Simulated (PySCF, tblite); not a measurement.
# C2H2: deprotonation

What do calculations give for the deprotonation of C2H2 (`C#C`)?

Programs: tblite 0.8.0 and PySCF 2.14.0, with routines of our own; each step states its level. All values are computed. Atoms count from 0.

### Step 1. The starting structure

4 atoms, charge 0, multiplicity 1; geometry from: start built from the parent or by distance geometry.

### Step 2. Relaxing the molecule with GFN2-xTB

Job settings and geometry (Å):

```
{"job": {"kind": "relax", "xc": "GFN2-xTB", "basis": "xTB"}, "charge": 0, "multiplicity": 1}
C     -0.537100     0.070500    -0.190800
C      0.550100    -0.069200     0.165700
H     -1.535700     0.213000    -0.536200
H      1.543200    -0.204800     0.515600
```

Run with:

```bash
$ OMP_NUM_THREADS=1 python redox_run.py task.json out
```

This one command runs all jobs of the session in turn.

The program printed:

```text
step      E/eV     max force
  0    -141.57026    5.913
  1    -140.72728   13.541
  2    -141.67313    1.586
  3    -141.68235    0.489
  4    -141.68326    0.034
  5    -141.68329    0.030
  6    -141.68345    0.025
  7    -141.68347    0.020
  8    -141.68348    0.004
```

Relaxation path: (the energy doesn't fall at every step)

```
step  energy from step 0 (eV)  largest force (eV/Å)
   0                   0.0000                5.9130
   1                   0.8430               13.5408
   2                  -0.1029                1.5861
   3                  -0.1121                0.4889
   4                  -0.1130                0.0338
   5                  -0.1130                0.0304
   6                  -0.1132                0.0250
   7                  -0.1132                0.0199
   8                  -0.1132                0.0036
```

Distances of close pairs at the start and the end, largest changes first:

| bond | before (Å) | after (Å) | change (Å) |
| --- | --- | --- | --- |
| C0–C1 | 1.153 | 1.194 | +0.041 |
| C0–H2 | 1.066 | 1.050 | -0.017 |
| C1–H3 | 1.062 | 1.050 | -0.012 |

The next job starts from the end point, and lists it.

### Step 3. Infrared spectrum with GFN2-xTB

Job settings and geometry (Å):

```
{"job": {"kind": "ir", "xc": "GFN2-xTB", "basis": "xTB"}, "charge": 0, "multiplicity": 1}
C     -0.555408     0.078090    -0.202030
C      0.565619    -0.073193     0.179295
H     -1.541173     0.210863    -0.537211
H      1.551430    -0.206214     0.514238
```

The program printed:

```text
mode    cm-1     km/mol
  1     491.5      0.00
  2     491.7      0.00
  3     848.5     36.90
  4     848.6     36.90
  5    2156.6      0.00
  6    3353.1      1.00
  7    3429.3      0.00
ZPE 69.499  H(298)-E 79.730  G(298)-E 19.506 kJ/mol  S 201.99 J/(mol K)
```

The strongest bands and the atoms that carry them (share of the mass-weighted mode):

```
cm⁻¹  km/mol             atoms
 848    36.9  H2 46 %, H3 46 %
 849    36.9  H2 46 %, H3 46 %
3353     1.0  H2 46 %, H3 46 %
```

### Step 4. Optimising the geometry at PBE0-D3(BJ)/ma-def2-SVP

Job settings and geometry (Å):

```
{"job": {"xc": "PBE0", "basis": "ma-def2-SVP", "d3": "d3bj", "grid": 1, "kind": "geom"}, "charge": 0, "multiplicity": 1}
C     -0.555408     0.078090    -0.202030
C      0.565619    -0.073193     0.179295
H     -1.541173     0.210863    -0.537211
H      1.551430    -0.206214     0.514238
```

The program printed:

```text
step   0  E = -77.17030326  max force = 0.019939
step   1  E = -77.17180495  max force = 0.004182
step   2  E = -77.17181461  max force = 0.000061
optimisation converged
```

It took 0.91 s on 1 thread of Arm Neoverse V2, shared host.

Relaxation path:

| step | energy from step 0 (eV) | largest force component (eV/Å) |
| --- | --- | --- |
| 0 | 0.0000 | 1.0253 |
| 1 | -0.0409 | 0.2150 |
| 2 | -0.0411 | 0.0031 |

Close pairs (by a distance rule), those that changed most:

```csv
bond,before (Å),after (Å),change (Å)
C1–H3,1.050,1.075,+0.026
C0–H2,1.050,1.075,+0.026
C0–C1,1.194,1.210,+0.016
```

The end geometry stands in the next job.

```
                         at the end point           value
  point group (found at 0.08 Å tolerance)           Dinfh
rotational constants (GHz, main isotopes)  34.926, 34.926
                        dipole moment (D)            0.00
```

### Step 5. Harmonic vibrations (C2H2): PBE0-D3(BJ)/ma-def2-SVP

Job settings and geometry (Å):

```
{"job": {"xc": "PBE0", "basis": "ma-def2-SVP", "d3": "d3bj", "grid": 2, "kind": "hessian"}, "charge": 0, "multiplicity": 1}
C     -0.562975     0.078467    -0.204569
C      0.573210    -0.073672     0.181732
H     -1.572951     0.214151    -0.547994
H      1.583215    -0.209397     0.525128
```

The program printed:

```text
coarse grid: 3416 points
cycle   1  E = -77.1389989772  dE =  8.062e-02  |g| = 2.635e-01  |ddm| = 2.514e+00
cycle   2  E = -77.1443661173  dE = -5.367e-03  |g| = 2.189e-01  |ddm| = 6.509e-01
cycle   3  E = -77.1582309699  dE = -1.386e-02  |g| = 1.209e-02  |ddm| = 2.167e-01
cycle   4  E = -77.1582778631  dE = -4.689e-05  |g| = 1.339e-03  |ddm| = 1.801e-02
cycle   5  E = -77.1582783679  dE = -5.048e-07  |g| = 7.133e-05  |ddm| = 3.666e-03
final grid: 33160 points
cycle   6  E = -77.1718234695  dE = -7.933e-06  |g| = 2.667e-03  |ddm| = 3.400e-02
cycle   7  E = -77.1718240250  dE = -5.555e-07  |g| = 2.390e-03  |ddm| = 5.277e-03
cycle   8  E = -77.1718257264  dE = -1.701e-06  |g| = 2.236e-04  |ddm| = 2.380e-03
cycle   9  E = -77.1718257282  dE = -1.814e-09  |g| = 2.066e-04  |ddm| = 3.165e-04
cycle  10  E = -77.1718257394  dE = -1.121e-08  |g| = 5.005e-06  |ddm| = 1.551e-04
cycle  11  E = -77.1718257394  dE = -5.201e-12  |g| = 2.059e-07  |ddm| = 7.363e-06
converged SCF energy = -77.1718257394

mode    cm-1
  1     698.7
  2     698.7
  3     777.6
  4     777.6
  5    2075.3
  6    3421.7
  7    3526.0
ZPE 71.630  H(298)-E 81.348  G(298)-E 21.837 kJ/mol  S 199.60 J/(mol K)
```

It took 4 s on 1 thread of Arm Neoverse V2, shared host; peak memory 0.52 GiB.

Zero-point energy 71.63 kJ/mol (xTB gave 69.50).

### Step 6. Single point (C2H2): PBE0-D3(BJ)/ma-def2-TZVP

Geometry: PBE0-D3(BJ)/ma-def2-SVP.

Job settings and geometry (Å):

```
{"job": {"kind": "sp", "xc": "PBE0", "basis": "ma-def2-TZVP", "d3": "d3bj", "grid": 2}, "charge": 0, "multiplicity": 1}
C     -0.562975     0.078467    -0.204569
C      0.573210    -0.073672     0.181732
H     -1.572951     0.214151    -0.547994
H      1.583215    -0.209397     0.525128
```

The program printed:

```text
coarse grid: 3416 points
cycle   1  E = -77.2352538638  dE =  9.466e-02  |g| = 3.124e-01  |ddm| = 1.753e+00
cycle   2  E = -77.2393126539  dE = -4.059e-03  |g| = 2.802e-01  |ddm| = 4.264e-01
cycle   3  E = -77.2603776292  dE = -2.106e-02  |g| = 1.449e-02  |ddm| = 1.684e-01
cycle   4  E = -77.2604313808  dE = -5.375e-05  |g| = 1.740e-03  |ddm| = 2.521e-02
cycle   5  E = -77.2604319956  dE = -6.148e-07  |g| = 9.416e-05  |ddm| = 1.420e-03
final grid: 33160 points
cycle   6  E = -77.2569190957  dE = -1.409e-05  |g| = 3.155e-03  |ddm| = 5.669e-02
cycle   7  E = -77.2569196132  dE = -5.175e-07  |g| = 2.770e-03  |ddm| = 4.115e-03
cycle   8  E = -77.2569216458  dE = -2.033e-06  |g| = 2.488e-04  |ddm| = 1.885e-03
cycle   9  E = -77.2569216394  dE =  6.407e-09  |g| = 2.901e-04  |ddm| = 2.721e-04
cycle  10  E = -77.2569216608  dE = -2.134e-08  |g| = 1.157e-05  |ddm| = 1.401e-04
cycle  11  E = -77.2569216608  dE = -2.929e-11  |g| = 6.176e-07  |ddm| = 1.300e-05
converged SCF energy = -77.2569216608
```

It took 0.99 s on 1 thread of Arm Neoverse V2, shared host.

The fields below are evaluated on a grid from the run's orbitals.

Frontier orbitals at PBE0/ma-def2-TZVP, with the share of their density that lies nearest to each atom:

| orbital | energy (eV) | lies on |
| --- | --- | --- |
| HOMO | -8.39 | C0, C1 about 46 % each |
| LUMO | 0.49 | H2, H3 about 37 % each; C0, C1 about 13 % each |

ELF in a plane through or near 4 of the atoms.

Values, 10 rows by 14 columns:
```
0.00 0.00 0.00 0.00 0.00 0.00 0.00 0.00 0.00 0.00 0.00 0.00 0.00 0.00
0.00 0.00 0.00 0.00 0.00 0.04 0.16 0.19 0.11 0.02 0.00 0.00 0.00 0.00
0.00 0.00 0.00 0.01 0.06 0.18 0.46 0.53 0.34 0.11 0.03 0.00 0.00 0.00
0.00 0.00 0.02 0.55 0.74 0.60 0.73 0.79 0.64 0.66 0.71 0.17 0.00 0.00
0.00 0.00 0.29 0.97 0.99 0.89 0.25 0.81 0.26 0.98 0.99 0.85 0.00 0.00
0.00 0.00 0.41 0.99 1.00 0.89 0.47 0.56 0.67 1.00 1.00 0.91 0.00 0.00
0.00 0.00 0.12 0.90 0.95 0.80 0.75 0.85 0.63 0.90 0.95 0.63 0.00 0.00
0.00 0.00 0.00 0.10 0.28 0.36 0.62 0.68 0.50 0.31 0.24 0.02 0.00 0.00
0.00 0.00 0.00 0.00 0.03 0.12 0.36 0.42 0.26 0.06 0.01 0.00 0.00 0.00
0.00 0.00 0.00 0.00 0.00 0.01 0.03 0.05 0.02 0.00 0.00 0.00 0.00 0.00
```
The map spans 8.6 Å across and 5.2 Å up, centred on the molecule. Atoms in the plane (x, y in Å): C0 (-0.6, 0.0), C1 (0.6, 0.0), H2 (-1.7, 0.0), H3 (1.7, 0.0).

log10 of the density (e/Å³) in the same plane.

Values, 10 rows by 14 columns:
```
-4.0 -4.0 -4.0 -4.0 -3.6 -3.2 -3.0 -2.9 -3.0 -3.4 -3.8 -4.0 -4.0 -4.0
-4.0 -4.0 -4.0 -3.3 -2.8 -2.4 -2.1 -2.1 -2.2 -2.6 -3.0 -3.6 -4.0 -4.0
-4.0 -4.0 -3.5 -2.7 -2.1 -1.7 -1.4 -1.4 -1.5 -1.9 -2.4 -3.1 -4.0 -4.0
-4.0 -4.0 -2.8 -1.8 -1.2 -0.8 -0.5 -0.5 -0.6 -1.0 -1.5 -2.3 -3.5 -4.0
-4.0 -3.7 -2.3 -1.2 -0.2  0.1  0.3  0.3  0.3  0.0 -0.6 -1.7 -3.2 -4.0
-4.0 -3.7 -2.2 -1.0  0.2  0.3  1.4  0.4  1.4  0.3 -0.4 -1.6 -3.1 -4.0
-4.0 -3.9 -2.5 -1.5 -0.7 -0.3 -0.1 -0.1 -0.1 -0.5 -1.0 -2.0 -3.3 -4.0
-4.0 -4.0 -3.1 -2.3 -1.7 -1.3 -1.0 -0.9 -1.0 -1.4 -1.9 -2.7 -3.8 -4.0
-4.0 -4.0 -3.6 -2.9 -2.4 -1.9 -1.7 -1.6 -1.8 -2.1 -2.6 -3.3 -4.0 -4.0
-4.0 -4.0 -4.0 -3.7 -3.2 -2.8 -2.6 -2.5 -2.6 -3.0 -3.4 -4.0 -4.0 -4.0
```
The map spans 8.6 Å across and 5.2 Å up, centred on the molecule. Atoms in the plane (x, y in Å): C0 (-0.6, 0.0), C1 (0.6, 0.0), H2 (-1.7, 0.0), H3 (1.7, 0.0).

On the surface of density 0.002 e/bohr³ the electrostatic potential runs from -0.79 V near C1 to 1.86 V near H3.

### Step 7. Geometry optimisation with GFN2-xTB

This step treats C2H−, `[C-]#C`.

Job settings and geometry (Å):

```
{"job": {"kind": "relax", "xc": "GFN2-xTB", "basis": "xTB"}, "charge": -1, "multiplicity": 1}
C     -0.546700     0.072300    -0.209900
C      0.562500    -0.065000     0.158700
H      1.600700    -0.217000     0.528300
```

The program printed:

```text
step      E/eV     max force
  0    -130.24535    5.314
  1    -129.97078    8.088
  2    -130.35990    1.446
  3    -130.36929    0.429
  4    -130.37031    0.066
  5    -130.37045    0.062
  6    -130.37061    0.034
  7    -130.37066    0.037
  8    -130.37074    0.023
  9    -130.37075    0.007
```

Step by step: (the energy doesn't fall at every step)

```
step  energy from step 0 (eV)  largest force (eV/Å)
   0                   0.0000                5.3135
   1                   0.2746                8.0876
   2                  -0.1146                1.4464
   3                  -0.1239                0.4295
   4                  -0.1250                0.0660
   5                  -0.1251                0.0623
   6                  -0.1253                0.0344
   7                  -0.1253                0.0370
   8                  -0.1254                0.0228
   9                  -0.1254                0.0073
```

Distances of close pairs at the start and the end, largest changes first:

| bond | before (Å) | after (Å) | change (Å) |
| --- | --- | --- | --- |
| C0–C1 | 1.177 | 1.226 | +0.049 |
| C1–H2 | 1.112 | 1.117 | +0.004 |

The final coordinates are the input of the step that follows.

### Step 8. Vibrational analysis with GFN2-xTB

Job settings and geometry (Å):

```
{"job": {"kind": "ir", "xc": "GFN2-xTB", "basis": "xTB"}, "charge": -1, "multiplicity": 1}
C     -0.577304     0.080237    -0.224324
C      0.572880    -0.074557     0.170852
H      1.620836    -0.215358     0.530656
```

The program printed:

```text
mode    cm-1     km/mol
  1     683.6      0.01
  2     683.6      0.01
  3    1994.7      9.15
  4    2501.5    822.52
ZPE 35.071  H(298)-E 44.376  G(298)-E -15.706 kJ/mol  S 201.52 J/(mol K)
```

Which atoms move in the most intense modes:

```
cm⁻¹  km/mol             atoms
1995     9.2  C0 51 %, C1 39 %
2502   822.5  H2 86 %, C1 13 %
```

### Step 9. Geometry optimisation at PBE0-D3(BJ)/ma-def2-SVP

This step treats C₂H−, `[C-]#C`.

Job settings and geometry (Å):

```
{"job": {"xc": "PBE0", "basis": "ma-def2-SVP", "d3": "d3bj", "grid": 1, "kind": "geom"}, "charge": -1, "multiplicity": 1}
C     -0.577304     0.080237    -0.224324
C      0.572880    -0.074557     0.170852
H      1.620836    -0.215358     0.530656
```

The program printed:

```text
step   0  E = -76.55849486  max force = 0.067082
step   1  E = -76.55771298  max force = 0.026022
step   2  E = -76.55918881  max force = 0.010606
step   3  E = -76.55989750  max force = 0.007240
step   4  E = -76.56047432  max force = 0.001276
step   5  E = -76.56047638  max force = 0.000042
optimisation converged
```

It took 1.2 s on 1 thread of Arm Neoverse V2, shared host.

Along the way: (the energy doesn't fall at every step)

| step | energy from step 0 (eV) | largest force component (eV/Å) |
| --- | --- | --- |
| 0 | 0.0000 | 3.4495 |
| 1 | 0.0213 | 1.3381 |
| 2 | -0.0189 | 0.5454 |
| 3 | -0.0382 | 0.3723 |
| 4 | -0.0539 | 0.0656 |
| 5 | -0.0539 | 0.0022 |

Distances of close pairs at the start and the end, largest changes first:

```csv
bond,before (Å),after (Å),change (Å)
C1–H2,1.117,1.080,-0.037
C0–C1,1.226,1.251,+0.025
```

The final coordinates are the input of the step that follows.

```
                         at the end point           value
  point group (found at 0.08 Å tolerance)           Cinfv
rotational constants (GHz, main isotopes)  41.405, 41.405
```

### Step 10. Harmonic vibrations (C2H−): PBE0-D3(BJ)/ma-def2-SVP

Job settings and geometry (Å):

```
{"job": {"xc": "PBE0", "basis": "ma-def2-SVP", "d3": "d3bj", "grid": 2, "kind": "hessian"}, "charge": -1, "multiplicity": 1}
C     -0.566306    -0.290250    -0.235927
C      0.591559    -0.059009     0.177890
H      1.591228     0.139680     0.535164
```

The program printed:

```text
coarse grid: 2792 points
cycle   1  E = -76.4639373972  dE =  4.288e-02  |g| = 4.574e-01  |ddm| = 2.045e+00
cycle   2  E = -76.3441535382  dE =  1.198e-01  |g| = 7.469e-01  |ddm| = 1.221e+01
cycle   3  E = -76.5416439237  dE = -1.975e-01  |g| = 1.345e-01  |ddm| = 1.171e+01
cycle   4  E = -76.5459592845  dE = -4.315e-03  |g| = 5.021e-02  |ddm| = 1.709e-01
cycle   5  E = -76.5466425889  dE = -6.833e-04  |g| = 2.220e-03  |ddm| = 5.023e-02
cycle   6  E = -76.5466443215  dE = -1.733e-06  |g| = 4.744e-04  |ddm| = 1.322e-02
final grid: 27792 points
cycle   7  E = -76.5604833924  dE = -4.101e-06  |g| = 3.062e-03  |ddm| = 2.028e-02
cycle   8  E = -76.5604822741  dE =  1.118e-06  |g| = 3.604e-03  |ddm| = 2.547e-02
cycle   9  E = -76.5604867416  dE = -4.467e-06  |g| = 2.683e-04  |ddm| = 1.280e-02
cycle  10  E = -76.5604867526  dE = -1.103e-08  |g| = 1.674e-04  |ddm| = 6.355e-04
cycle  11  E = -76.5604867606  dE = -7.978e-09  |g| = 7.454e-06  |ddm| = 2.960e-04
cycle  12  E = -76.5604867606  dE = -2.001e-11  |g| = 6.284e-07  |ddm| = 5.917e-05
converged SCF energy = -76.5604867606

mode    cm-1
  1     579.3
  2     579.3
  3    1913.1
  4    3393.9
ZPE 38.673  H(298)-E 48.253  G(298)-E -12.291 kJ/mol  S 203.07 J/(mol K)
```

Run time: 2.5 s. Hardware: 1 thread of Arm Neoverse V2, shared host.

Zero-point energy 38.67 kJ/mol (xTB gave 35.07).

### Step 11. Single point (C2H−): PBE0-D3(BJ)/ma-def2-TZVP

Geometry: PBE0-D3(BJ)/ma-def2-SVP.

Job settings and geometry (Å):

```
{"job": {"kind": "sp", "xc": "PBE0", "basis": "ma-def2-TZVP", "d3": "d3bj", "grid": 2}, "charge": -1, "multiplicity": 1}
C     -0.566306    -0.290250    -0.235927
C      0.591559    -0.059009     0.177890
H      1.591228     0.139680     0.535164
```

The program printed:

```text
coarse grid: 2792 points
cycle   1  E = -76.5538160823  dE =  6.351e-02  |g| = 5.010e-01  |ddm| = 1.427e+00
cycle   2  E = -76.3442240556  dE =  2.096e-01  |g| = 9.176e-01  |ddm| = 4.140e+01
cycle   3  E = -76.6420377816  dE = -2.978e-01  |g| = 1.361e-01  |ddm| = 4.083e+01
cycle   4  E = -76.6448182827  dE = -2.781e-03  |g| = 9.466e-02  |ddm| = 2.078e-01
cycle   5  E = -76.6471197802  dE = -2.301e-03  |g| = 4.036e-03  |ddm| = 1.128e-01
cycle   6  E = -76.6471253253  dE = -5.545e-06  |g| = 8.308e-04  |ddm| = 4.273e-02
final grid: 27792 points
cycle   7  E = -76.6439326448  dE = -9.913e-06  |g| = 3.517e-03  |ddm| = 3.858e-02
cycle   8  E = -76.6439308425  dE =  1.802e-06  |g| = 4.300e-03  |ddm| = 1.792e-02
cycle   9  E = -76.6439361495  dE = -5.307e-06  |g| = 6.151e-04  |ddm| = 7.608e-03
cycle  10  E = -76.6439362074  dE = -5.789e-08  |g| = 3.987e-04  |ddm| = 1.916e-03
cycle  11  E = -76.6439362510  dE = -4.366e-08  |g| = 1.409e-05  |ddm| = 8.155e-04
cycle  12  E = -76.6439362511  dE = -6.408e-11  |g| = 2.681e-06  |ddm| = 7.744e-05
converged SCF energy = -76.6439362511
```

It took 0.76 s on 1 thread of Arm Neoverse V2, shared host.

### Step 12. Deprotonation: PBE0-D3(BJ)/ma-def2-TZVP

This step combines the energies above: geometries from PBE0-D3(BJ)/ma-def2-SVP, zero-point and thermal terms from PBE0-D3(BJ)/ma-def2-SVP.

Job settings and geometry (Å):

```
{"job": {"kind": "ac", "geom": {"xc": "PBE0", "basis": "ma-def2-SVP", "d3": "d3bj", "grid": 1}, "hess": 1, "level": {"xc": "PBE0", "basis": "ma-def2-TZVP", "d3": "d3bj"}}, "charge": 0, "multiplicity": 1}
C     -0.562975     0.078467    -0.204569
C      0.573210    -0.073672     0.181732
H     -1.572951     0.214151    -0.547994
H      1.583215    -0.209397     0.525128
```

Output (the driver's rows laid out field by field):

```text
deprotonation site by site, PBE0-D3(BJ)/ma-def2-TZVP // PBE0-D3(BJ)/ma-def2-SVP

row 1
  formula                 C2H
  charge                  -1
  multiplicity            1
  smiles                  [C-]#C
  kept                    yes
  pieces                  1
  point_group             Cinfv
  atom                    0
  element                 C
  electronic              1609.39
  enthalpy                1582.5
  free_energy             1548.98
  share_gas               1.0
```

Energy needed to remove a proton (kJ/mol, gas phase, 298 K for the thermal columns):

```csv
site,product,electronic,enthalpy,free energy
C0,[C-]#C,1609.4,1582.5,1549.0
```

### Step 13. Single point (C2H2): wavefunction

Geometry: PBE0-D3(BJ)/ma-def2-SVP.

Job settings and geometry (Å):

```
{"job": {"kind": "sp", "xc": "CCSD(T)", "basis": "jun-cc-pV(T+d)Z", "grid": 2}, "charge": 0, "multiplicity": 1}
C     -0.562975     0.078467    -0.204569
C      0.573210    -0.073672     0.181732
H     -1.572951     0.214151    -0.547994
H      1.583215    -0.209397     0.525128
```

With the program's defaults for keys left out, this is: wavefunction single point, frozen core, gas phase.

The program printed:

```text
final grid: 33160 points
cycle   1  E = -76.8262565355  dE =  1.427e-01  |g| = 2.447e-01  |ddm| = 1.482e+00
cycle   2  E = -76.8471054432  dE = -2.085e-02  |g| = 5.622e-02  |ddm| = 1.992e-01
cycle   3  E = -76.8484922040  dE = -1.387e-03  |g| = 1.055e-02  |ddm| = 4.915e-02
cycle   4  E = -76.8485358815  dE = -4.368e-05  |g| = 2.132e-03  |ddm| = 1.166e-02
cycle   5  E = -76.8485371627  dE = -1.281e-06  |g| = 3.540e-04  |ddm| = 1.533e-03
cycle   6  E = -76.8485372414  dE = -7.870e-08  |g| = 9.531e-05  |ddm| = 4.478e-04
cycle   7  E = -76.8485372469  dE = -5.417e-09  |g| = 1.101e-05  |ddm| = 1.395e-04
converged SCF energy = -76.8485372469
E(HF, exact integrals) = -76.8485585160
E(MP2) = -77.1603023346
E(CCSD) = -77.1719762468
E(CCSD(T)) = -77.1887764000
T1 diagnostic = 0.0134
```

Wall time 15 s (1 thread of Arm Neoverse V2, shared host); peak memory 0.88 GiB.

### Step 14. Single point (C₂H−): wavefunction

Geometry: PBE0-D3(BJ)/ma-def2-SVP.

Job settings and geometry (Å):

```
{"job": {"kind": "sp", "xc": "CCSD(T)", "basis": "jun-cc-pV(T+d)Z", "grid": 2}, "charge": -1, "multiplicity": 1}
C     -0.566306    -0.290250    -0.235927
C      0.591559    -0.059009     0.177890
H      1.591228     0.139680     0.535164
```

Method: wavefunction single point, frozen core, gas phase.

The program printed:

```text
final grid: 27792 points
cycle   1  E = -76.1815935521  dE =  1.287e-02  |g| = 3.432e-01  |ddm| = 1.287e+00
cycle   2  E = -76.2189895198  dE = -3.740e-02  |g| = 2.128e-01  |ddm| = 5.369e-01
cycle   3  E = -76.2313450218  dE = -1.236e-02  |g| = 4.612e-02  |ddm| = 1.641e-01
cycle   4  E = -76.2323847732  dE = -1.040e-03  |g| = 2.353e-02  |ddm| = 8.632e-02
cycle   5  E = -76.2325741768  dE = -1.894e-04  |g| = 4.137e-03  |ddm| = 3.028e-02
cycle   6  E = -76.2325907103  dE = -1.653e-05  |g| = 1.199e-03  |ddm| = 1.467e-02
cycle   7  E = -76.2325915932  dE = -8.829e-07  |g| = 1.682e-04  |ddm| = 3.379e-03
cycle   8  E = -76.2325916160  dE = -2.278e-08  |g| = 2.982e-05  |ddm| = 6.723e-04
cycle   9  E = -76.2325916172  dE = -1.263e-09  |g| = 7.966e-06  |ddm| = 2.918e-04
converged SCF energy = -76.2325916172
E(HF, exact integrals) = -76.2326269153
E(MP2) = -76.5494783491
E(CCSD) = -76.5570180567
E(CCSD(T)) = -76.5766954556
T1 diagnostic = 0.0186
```

It took 9.6 s on 1 thread of Arm Neoverse V2, shared host; peak memory 0.63 GiB.

### Step 15. Deprotonation: CCSD(T)/jun-cc-pV(T+d)Z

This step combines the energies above: geometries from PBE0-D3(BJ)/ma-def2-SVP, zero-point and thermal terms from PBE0-D3(BJ)/ma-def2-SVP.

Job settings and geometry (Å):

```
{"job": {"kind": "ac", "geom": {"xc": "PBE0", "basis": "ma-def2-SVP", "d3": "d3bj", "grid": 1}, "hess": 1, "level": {"xc": "CCSD(T)", "basis": "jun-cc-pV(T+d)Z"}}, "charge": 0, "multiplicity": 1}
C     -0.562975     0.078467    -0.204569
C      0.573210    -0.073672     0.181732
H     -1.572951     0.214151    -0.547994
H      1.583215    -0.209397     0.525128
```

Output (the driver's rows laid out field by field):

```text
deprotonation site by site, CCSD(T)/jun-cc-pV(T+d)Z // PBE0-D3(BJ)/ma-def2-SVP

row 1
  formula                 C2H
  charge                  -1
  multiplicity            1
  smiles                  [C-]#C
  kept                    yes
  pieces                  1
  point_group             Cinfv
  atom                    0
  element                 C
  electronic              1607.02
  enthalpy                1580.12
  free_energy             1546.6
  share_gas               1.0
```

Run time: 25 s. Hardware: 1 thread of Arm Neoverse V2, shared host; peak memory 0.63 GiB.

Energy needed to remove a proton (kJ/mol, gas phase, 298 K for the thermal columns):

```csv
site,product,electronic,enthalpy,free energy
C0,[C-]#C,1607.0,1580.1,1546.6
```

(Part 1 of 2 ends here.)
